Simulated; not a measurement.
in.yaml

```yaml
crystal:
  periodic: [false, false, false]
  atoms:
    - {symbol: C, position_ang: [-1.893827, 0.000000, 0.000000]}
    - {symbol: H, position_ang: [-2.257033, 1.027301, 0.000000]}
    - {symbol: H, position_ang: [-2.257033, -0.513650, 0.889668]}
    - {symbol: H, position_ang: [-2.257032, -0.513650, -0.889669]}
    - {symbol: H, position_ang: [-0.443827, 0.000000, 0.000000]}
    - {symbol: S, position_ang: [0.936173, 0.000000, 0.000000]}
basis:
  gaussian: {orbitals: cc-pVDZ}
magnetization: {spin_polarized: false, initial_magnetization: 2}
correlation: {method: ccsdt_q, electrons: outside_noble_gas}
```

```sh
$ dft run in.yaml --threads 1 --pin off --events-out ev --progress --plain --max-ram 2393MiB
```

Output:

```
989 factors; integrals over basis functions are off by at most 1.5e-7 eV
mean field evaluation 1: about -11907.0641 eV, gradient 1.5e1 eV
mean field evaluation 2: about -11907.0964 eV, gradient 1.5e1 eV
mean field evaluation 4: about -11908.0513 eV, gradient 2.1e0 eV
mean field evaluation 8: about -11908.0904 eV, gradient 2.9e-1 eV
mean field evaluation 16: about -11908.0932 eV, gradient 2.7e-6 eV
mean field evaluation 32: about -11908.0840 eV, gradient 7.3e-1 eV
mean field evaluation 64: about -11908.0931 eV, gradient 4.6e-2 eV
mean field evaluation 96: about -11905.8676 eV, gradient 1.4e-2 eV
mean field evaluation 128: about -11908.0932 eV, gradient 1.2e-6 eV
mean field evaluation 160: about -11905.8110 eV, gradient 2.7e0 eV
mean field -11908.09315171 eV, -437.6143517299 hartree, gradient 2.7e-6 eV, S^2 2.000000; 8 other end points of the search recorded, 0 dependent functions left out
mean field evaluation 192: about -11908.1767 eV, gradient 4.8e0 eV
mean field evaluation 224: about -11903.1662 eV, gradient 2.2e1 eV
determinant -11908.09315171 eV, -437.6143517299 hartree, with singles and doubles -11916.48824060 eV, -437.9228655562 hartree
determinant -11905.86799425 eV, -437.5325787015 hartree, with singles and doubles -11914.32853264 eV, -437.8434977528 hartree
6 core orbitals not correlated: weight in the atoms' cores, before any rotation towards them, 1.000 or more for the frozen orbitals, at most 0.000 for the correlated occupied ones
reference -11908.09315171 eV, -437.6143517299 hartree; 8, 6 occupied and 38, 40 virtual orbitals, 989 factors
second order -7.12704226 eV of doubles, -0.17012306 eV of singles
cycle   1  -8.08948283 eV  change   -7.9e-1 eV  update   7.3e-2
cycle   2  -8.50608807 eV  change   -4.2e-1 eV  update   3.0e-2
cycle   3  -8.62056117 eV  change   -1.1e-1 eV  update   1.8e-2
cycle   4  -8.60650326 eV  change    1.4e-2 eV  update   8.2e-3
cycle   5  -8.60982017 eV  change   -3.3e-3 eV  update   4.0e-3
cycle   6  -8.61035760 eV  change   -5.4e-4 eV  update   1.3e-3
cycle   7  -8.61006251 eV  change    3.0e-4 eV  update   3.9e-4
cycle   8  -8.61036443 eV  change   -3.0e-4 eV  update   1.5e-4
cycle   9  -8.61037684 eV  change   -1.2e-5 eV  update   5.9e-5
cycle  10  -8.61028466 eV  change    9.2e-5 eV  update   2.7e-5
cycle  11  -8.61029456 eV  change   -9.9e-6 eV  update   1.3e-5
cycle  12  -8.61030168 eV  change   -7.1e-6 eV  update   4.6e-6
cycle  13  -8.61030782 eV  change   -6.1e-6 eV  update   2.3e-6
cycle  14  -8.61030946 eV  change   -1.6e-6 eV  update   8.9e-7
perturbative correction -0.01108561 eV, -0.0004073885 hartree
Total energy: -11916.71454677 eV, -437.9311821547 hartree
```

For the same geometry and basis UCCSDT(Q) lies 0.5 meV lower.

Ran on 1 thread of Arm Neoverse V1, shared host: 86 s wall, 0.91 GiB peak host memory.
